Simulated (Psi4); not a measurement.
**USCAN/def2-TZVP (sweep point 5) run of [OF2]+ (SMILES F[O+]F)**

Aim: the vertical ionisation energy of [OF2]+ at USCAN/def2-TZVP (sweep point 5), from 2 runs. 

The calculation is run with Psi4 1.11.

4 further runs of the same task are left out: 4 set aside as unsound or not needed.

## 1. The molecule

[OF2]+ has 3 atoms, charge +1, and is taken as a doublet. SMILES: `F[O+]F`. Geometry: relaxed at PBE0-D4/def2-TZVP.

Bond lengths: F1–O2 1.297 Å, O2–F3 1.297 Å. Angles: F1–O2–F3 108.0°.

## 2. The energy at USCAN/def2-TZVP (sweep point 5)

Input file f2o.dat:

```
memory 1600 MB

molecule {
  1 2
  F      0.920200    -0.309010     0.473410
  O      0.000640     0.505210     0.055670
  F     -0.920840    -0.196190    -0.529090
  symmetry c1
}

set reference uks
set puream true
set scf_type pk
set dft_radial_points 75
set dft_spherical_points 302
set maxiter 100

energy('scan/def2-TZVP')
print_variables()
```

The run is started by

```bash
psi4 f2o.dat f2o.out -n 1
```

f2o.out:

```text
[...]
  Running in c1 symmetry.
[...]
  Nuclear repulsion =   79.155290775448890
[...]
  Multiplicity = 2
[...]
  Nalpha       = 13
  Nbeta        = 12
[...]
    Number of basis functions: 93
[...]
   @UKS iter   1:  -274.17358066133761    4.58778e-01   4.91347e-03 ADIIS/DIIS
[...]
   @UKS iter  10:  -274.24416043105657   -3.75923e-08   5.88154e-07 DIIS
[...]
   @S^2 Observed:                7.532645930E-01
[...]
    Orbital Energies [Eh]
    ---------------------
    Alpha Occupied:
       1A    -25.005687     2A    -25.005684     3A    -19.661762
       4A     -1.792961     5A     -1.630420     6A     -1.304418
       7A     -1.023835     8A     -0.984033     9A     -0.967085
      10A     -0.832020    11A     -0.794360    12A     -0.792985
      13A     -0.724346
    Alpha Virtual:
      14A     -0.472891    15A     -0.422026    16A      0.042350
      17A      0.102221    18A      0.103482    19A      0.114063
      20A      0.255455    21A      0.264991    22A      0.296328
      23A      0.299443    24A      0.319066    25A      0.422430
[...]
  @UKS Final Energy:  -274.24416043105657
   => Energetics <=
    Nuclear Repulsion Energy =             79.1552907754488899
    One-Electron Energy =                -528.1318486454957792
    Two-Electron Energy =                 203.5816719726896338
    DFT Exchange-Correlation Energy =     -28.8492745336992797
    Empirical Dispersion Energy =           0.0000000000000000
    VV10 Nonlocal Energy =                  0.0000000000000000
    Total Energy =                       -274.2441604310565708
[...]
 Multipole Moments:
 ------------------------------------------------------------------------------------
     Multipole            Electronic (a.u.)      Nuclear  (a.u.)        Total (a.u.)
 ------------------------------------------------------------------------------------
 L = 1.  Multiply by 2.5417464519 to convert [e a0] to [Debye]
 Dipole X            :         -0.0117522            0.0231422            0.0113900
 Dipole Y            :         -0.2172078            0.4280823            0.2108745
 Dipole Z            :          0.0000000            0.0000000            0.0000000
 Magnitude           :                                                    0.2111818
[...]
```

Run time: 12 s. Hardware: 1 thread of Intel Xeon at 2.70GHz, shared host; peak memory 0.73 GiB.

## 3. Singlet [OF2]2+, same level

Input file f2o.in:

```
memory 1600 mb

molecule {
  2 1
  F      0.920200    -0.309010     0.473410
  O      0.000640     0.505210     0.055670
  F     -0.920840    -0.196190    -0.529090
  symmetry c1
}

set basis def2-TZVP
set puream true
set scf_type pk
set dft_radial_points 75
set dft_spherical_points 302

E, wfn = energy("scan", return_wfn=True)
print_variables()
```

The run is started by

```bash
psi4 f2o.in f2o.out -n 1
```

f2o.out:

```text
[...]
  Running in c1 symmetry.
[...]
  Nuclear repulsion =   79.155290775448890
[...]
  Multiplicity = 1
[...]
  Nalpha       = 12
  Nbeta        = 12
[...]
    Number of basis functions: 93
[...]
   @RKS iter   1:  -273.08370357984381    1.54866e+00   8.46262e-03 ADIIS/DIIS
[...]
   @RKS iter   9:  -273.32745362381866   -1.35515e-08   2.70449e-07 DIIS
[...]
    Orbital Energies [Eh]
    ---------------------
    Doubly Occupied:
       1A    -25.472798     2A    -25.472795     3A    -20.156143
       4A     -2.221393     5A     -2.052315     6A     -1.711418
       7A     -1.441029     8A     -1.374227     9A     -1.369129
      10A     -1.230231    11A     -1.200881    12A     -1.200369
[...]
  @RKS Final Energy:  -273.32745362381866
   => Energetics <=
    Nuclear Repulsion Energy =             79.1552907754488899
    One-Electron Energy =                -516.9353727643060665
    Two-Electron Energy =                 192.6946441698722197
    DFT Exchange-Correlation Energy =     -28.2420158048336702
    Empirical Dispersion Energy =           0.0000000000000000
    VV10 Nonlocal Energy =                  0.0000000000000000
    Total Energy =                       -273.3274536238186556
[...]
 Multipole Moments:
 ------------------------------------------------------------------------------------
     Multipole            Electronic (a.u.)      Nuclear  (a.u.)        Total (a.u.)
 ------------------------------------------------------------------------------------
 L = 1.  Multiply by 2.5417464519 to convert [e a0] to [Debye]
 Dipole X            :         -0.0106763            0.0231422            0.0124659
 Dipole Y            :         -0.1973546            0.4280823            0.2307277
 Dipole Z            :         -0.0000000            0.0000000           -0.0000000
 Magnitude           :                                                    0.2310642
[...]
```

Wall time 8.1 s (1 thread of Intel Xeon at 2.70GHz, shared host); peak memory 0.73 GiB.

## 4. Summary of results

At USCAN/def2-TZVP (sweep point 5):

| quantity | value |
| --- | --- |
| doublet [OF2]+: total energy | -274.24416 Eh |
| doublet [OF2]+: HOMO energy (highest over α and β) | -19.71 eV |
| doublet [OF2]+: LUMO energy (lowest over α and β) | -17.04 eV |
| doublet [OF2]+: ⟨S²⟩ | 0.753 |
| singlet [OF2]2+: total energy | -273.32745 Eh |
| singlet [OF2]2+: HOMO energy | -32.66 eV |
| singlet [OF2]2+: LUMO energy | -30.16 eV |
| singlet [OF2]2+: HOMO–LUMO gap | 2.50 eV |
| vertical ionisation energy (to the singlet dication) | 24.945 eV |

**Reading.** Removing an electron at fixed nuclei costs 24.94 eV (575 kcal/mol). Only the singlet of the ionised species was computed; a triplet could lie lower.
